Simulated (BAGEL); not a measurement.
# UHF/cc-pVTZ (density fitting with qzvpp-jkfit) run of NH2 (SMILES [NH2])

Aim: the vertical doublet–quartet gap of NH2 at UHF/cc-pVTZ (density fitting with qzvpp-jkfit), from 2 runs. 

The calculation is run with BAGEL 1.2.2.

1 further run of the same task is left out (set aside as unsound or not needed).

## Step 1: The system as given

NH2: 3 atoms, total charge 0, spin state doublet. As SMILES, `[NH2]`. The shape is that of a GFN2-xTB optimisation.

Bond lengths: N1–H2 1.014 Å, N1–H3 1.014 Å. Angles: H2–N1–H3 110.0°.

## Step 2: The energy at UHF/cc-pVTZ (density fitting with qzvpp-jkfit)

Input file hf.json:

```json
{ "bagel" : [

{
  "title" : "molecule",
  "basis" : "cc-pvtz.json",
  "df_basis" : "qzvpp-jkfit",
  "angstrom" : "true",
  "geometry" : [
    { "atom" : "N", "xyz" : [       0.307180,      -0.182210,       0.151440 ] },
    { "atom" : "H", "xyz" : [       0.155580,       0.820260,       0.174790 ] },
    { "atom" : "H", "xyz" : [      -0.462760,      -0.638040,      -0.326220 ] }
  ]
},

{
  "title" : "uhf",
  "nopen" : 1
},

{
  "title" : "print",
  "file" : "orbitals.molden",
  "orbitals" : "true"
}

]}
```

The basis set cc-pVTZ is read from a file made from the Basis Set Exchange's data (not shown).

Launch:

```console
$ BAGEL_NUM_THREADS=1 BAGEL hf.json > hf.out
```

Log:

```text
* using 1 threads per process

  ===============================================================
  ===============================================================

  *** Geometry ***

  { "atom" : "N", "xyz" : [      0.580486,     -0.344327,      0.286180 ] },
  { "atom" : "H", "xyz" : [      0.294004,      1.550067,      0.330305 ] },
  { "atom" : "H", "xyz" : [     -0.874490,     -1.205721,     -0.616466 ] },

  Number of auxiliary basis functions:      113

  Since a DF basis is specified, we compute 2- and 3-index integrals:
    o Being stored without compression. Storage requirement is 0.003 GB

  Number of basis functions:       58
  Number of electrons      :        9

    * METHOD: MOLECULE                             0.02

  *** Open-shell HF ***

  === Nuclear Repulsion ===
     7.6232486403

      * DIIS with orbital gradients will be used.

  === UHF iteration (cc-pvtz.json) ===
      0        -55.52166922          0.04591602           0.00
      1        -55.57448995          0.01685822           0.00
      2        -55.58335190          0.00799623           0.00
      3        -55.58527129          0.00111478           0.00
      4        -55.58544459          0.00017616           0.00
      5        -55.58546858          0.00004145           0.00
      6        -55.58547463          0.00001425           0.00
      7        -55.58547632          0.00000414           0.00
      8        -55.58547666          0.00000186           0.00
      9        -55.58547676          0.00000042           0.00
     10        -55.58547676          0.00000015           0.00
     11        -55.58547676          0.00000005           0.00
     12        -55.58547676          0.00000001           0.00
     13        -55.58547676          0.00000000           0.00
    * SCF iteration converged.

    * S^2 (UHF) is 0.7587

    * Permanent dipole moment:
           (    0.576446,    -0.342014,     0.284174) a.u.

    * METHOD: UHF                                  0.07

    * METHOD: PRINT                                0.01

  ===============================================================
```

Run time: 0.24 s. Hardware: 1 thread of Arm Neoverse V2, shared host.

## Step 3: The quartet

Input file input.json:

```json
{ "bagel" : [

{
  "title" : "molecule",
  "basis" : "cc-pvtz.json",
  "df_basis" : "qzvpp-jkfit",
  "angstrom" : true,
  "geometry" : [
    { "atom" : "N", "xyz" : [    0.307180,   -0.182210,    0.151440 ] },
    { "atom" : "H", "xyz" : [    0.155580,    0.820260,    0.174790 ] },
    { "atom" : "H", "xyz" : [   -0.462760,   -0.638040,   -0.326220 ] }
  ]
},
{ "title" : "uhf", "charge" : 0, "nopen" : 3 },
{ "title" : "print", "file" : "orbitals.molden", "orbitals" : true }

]}
```

The basis set cc-pVTZ is read from a file made from the Basis Set Exchange's data (not shown).

Launch:

```console
$ BAGEL_NUM_THREADS=1 BAGEL input.json > input.out
```

Log:

```text
* using 1 threads per process

  ===============================================================
  ===============================================================

  *** Geometry ***

  { "atom" : "N", "xyz" : [      0.580486,     -0.344327,      0.286180 ] },
  { "atom" : "H", "xyz" : [      0.294004,      1.550067,      0.330305 ] },
  { "atom" : "H", "xyz" : [     -0.874490,     -1.205721,     -0.616466 ] },

  Number of auxiliary basis functions:      113

  Since a DF basis is specified, we compute 2- and 3-index integrals:
    o Being stored without compression. Storage requirement is 0.003 GB

  Number of basis functions:       58
  Number of electrons      :        9

    * METHOD: MOLECULE                             0.02

  *** Open-shell HF ***

  === Nuclear Repulsion ===
     7.6232486403

      * DIIS with orbital gradients will be used.

  === UHF iteration (cc-pvtz.json) ===
      0        -55.31123642          0.02185720           0.00
      1        -55.33824097          0.00705191           0.00
      2        -55.34201347          0.00340571           0.00
      3        -55.34316641          0.00103705           0.00
      4        -55.34329172          0.00042106           0.00
      5        -55.34332312          0.00007674           0.00
      6        -55.34332530          0.00002832           0.00
      7        -55.34332591          0.00000835           0.00
      8        -55.34332598          0.00000316           0.00
      9        -55.34332599          0.00000078           0.00
     10        -55.34332599          0.00000020           0.00
     11        -55.34332599          0.00000015           0.00
     12        -55.34332599          0.00000011           0.00
     13        -55.34332599          0.00000005           0.00
     14        -55.34332599          0.00000003           0.00
     15        -55.34332599          0.00000001           0.00
     16        -55.34332599          0.00000000           0.00
    * SCF iteration converged.

    * S^2 (UHF) is 3.7587

    * Permanent dipole moment:
           (   -0.521054,     0.307628,    -0.257031) a.u.

    * METHOD: UHF                                  0.08

    * METHOD: PRINT                                0.01

  ===============================================================
```

It took 0.26 s on 1 thread of Arm Neoverse V2, shared host.

## Step 4: Results

At UHF/cc-pVTZ (density fitting with qzvpp-jkfit):

| quantity | value |
| --- | --- |
| doublet: total energy | -55.58548 Eh |
| doublet: dipole moment | 1.85 D |
| doublet: ⟨S²⟩ | 0.759 |
| quartet: total energy | -55.34333 Eh |
| quartet: dipole moment | 1.67 D |
| quartet: ⟨S²⟩ | 3.759 |
| vertical energy of the quartet above the doublet | 6.589 eV |

In words: At this shape the quartet lies 6.59 eV (636 kJ/mol) above the doublet.
